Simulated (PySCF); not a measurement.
The gradient vanishes at this geometry of acetylene (point group D∞h).

```xyz
4

C     -0.5654     0.0728    -0.2005
C      0.5651    -0.0731     0.2011
H     -1.5707     0.2031    -0.5580
H      1.5710    -0.2028     0.5573
```
Charge 0, spin multiplicity 1.

Problem. Minimum or saddle, according to PBE0-D3(BJ)/def2-SVP, restricted, density fitting as run in PySCF?

Solution. Minimum. Vibrational wavenumbers (cm⁻¹): 694, 694, 780, 780, 2084, 3432, 3535. Grid noise in these wavenumbers is a few cm⁻¹. No other multiplicity that converged ends lower.
